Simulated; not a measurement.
Program: an electronic-structure code.

The input (input.yaml):

```yaml
crystal:
  periodic: [false, false, false]
  atoms:
    - { symbol: Si, position_ang: [0.35955, 0.0, -0.199562] }
    - { symbol: H, position_ang: [0.075283, 0.0, 1.264855] }
    - { symbol: H, position_ang: [1.830887, 0.0, -0.394747] }
    - { symbol: H, position_ang: [-0.238714, 1.216373, -0.8027] }
    - { symbol: H, position_ang: [-0.238714, -1.216373, -0.8027] }
    - { symbol: Cl, position_ang: [-3.169489, 0.0, 1.963849] }
    - { symbol: H, position_ang: [-1.877503, 0.0, 1.960204] }
basis:
  gaussian: { orbitals: "6-31G*" }
hamiltonian:
  xc: b3lyp
  dispersion: d4
neb:
  order_check: false
  images: 5
  f_tol: 0.03
  max_iterations: 8
  optimiser: lbfgs
  climbing: true
  final_atoms:
    - { symbol: Si, position_ang: [-0.40617977, 1.77e-06, -0.74021814] }
    - { symbol: H, position_ang: [-0.02410326, -5.82e-06, 3.4043608] }
    - { symbol: H, position_ang: [0.69324484, 4.24e-06, 0.25185785] }
    - { symbol: H, position_ang: [-0.34268857, 1.2163385, -1.58354932] }
    - { symbol: H, position_ang: [-0.34268892, -1.2163395, -1.58354357] }
    - { symbol: Cl, position_ang: [-2.21706775, 4.85e-06, 0.28200841] }
    - { symbol: H, position_ang: [-0.61921657, -4.05e-06, 2.95828297] }
  initial_path:
    images:
      - { positions_ang: [[0.35955, 0.0, -0.199562], [0.075283, 0.0, 1.264855], [1.830887, 0.0, -0.394747], [-0.238714, 1.216373, -0.8027], [-0.238714, -1.216373, -0.8027], [-3.169489, 0.0, 1.963849], [-1.877503, 0.0, 1.960204]] }
      - { positions_ang: [[0.24466304, 0.0, -0.12743391], [0.0336995, 0.0, 1.45179593], [1.68995998, 0.0, -0.40320353], [-0.37750554, 1.20804867, -0.69964075], [-0.37750554, -1.20804867, -0.69964075], [-2.88529129, 0.0, 1.54274777], [-1.58672016, 0.0, 1.92457424]] }
      - { positions_ang: [[0.12977609, 0.0, -0.05530581], [-0.007884, 0.0, 1.63873685], [1.54903297, 0.0, -0.41166005], [-0.51629708, 1.19972433, -0.5965815], [-0.51629708, -1.19972433, -0.5965815], [-2.60109358, 0.0, 1.12164654], [-1.29593731, 0.0, 1.88894447]] }
      - { positions_ang: [[0.01488913, 0.0, 0.01682228], [-0.0494675, 0.0, 1.82567778], [1.40810595, 0.0, -0.42011658], [-0.65508862, 1.1914, -0.49352225], [-0.65508862, -1.1914, -0.49352225], [-2.31689586, 0.0, 0.70054531], [-1.00515447, 0.0, 1.85331471]] }
      - { positions_ang: [[-0.12546717, 5.9e-07, -0.23552453], [-0.04101276, -1.94e-06, 2.35190546], [1.16981892, 1.41e-06, -0.1961251], [-0.55095527, 1.19971283, -0.85686461], [-0.55095539, -1.19971317, -0.85686269], [-2.28361983, 1.62e-06, 0.56103301], [-0.8765085, -1.35e-06, 2.22163746]] }
      - { positions_ang: [[-0.26582347, 1.18e-06, -0.48787134], [-0.03255801, -3.88e-06, 2.87813313], [0.93153188, 2.83e-06, 0.02786637], [-0.44682192, 1.20802567, -1.22020696], [-0.44682216, -1.20802633, -1.22020313], [-2.25034379, 3.24e-06, 0.42152071], [-0.74786253, -2.7e-06, 2.58996022]] }
      - { positions_ang: [[-0.40617977, 1.77e-06, -0.74021814], [-0.02410326, -5.82e-06, 3.4043608], [0.69324484, 4.24e-06, 0.25185785], [-0.34268857, 1.2163385, -1.58354932], [-0.34268892, -1.2163395, -1.58354357], [-2.21706775, 4.85e-06, 0.28200841], [-0.61921657, -4.05e-06, 2.95828297]] }
  spring: -5.0
```

Command:

```bash
$ dft run input.yaml --threads 1 --pin off --max-ram 2048MiB --backend cpu --events-out ev --progress --plain --runs-dir out
```

Task: Does this input run?

Result: The input was rejected before any iteration.

```
Error: invalid value for `neb.spring`: must be finite and > 0; got -5 eV/Å²
```

Run time: the B3LYP-D4/6-31G* path search behind this (7 atoms in its input) lasted 0.02 s of wall time on one thread of Intel Xeon 6975P-C (Granite Rapids). The host was shared, and the program was a development build.
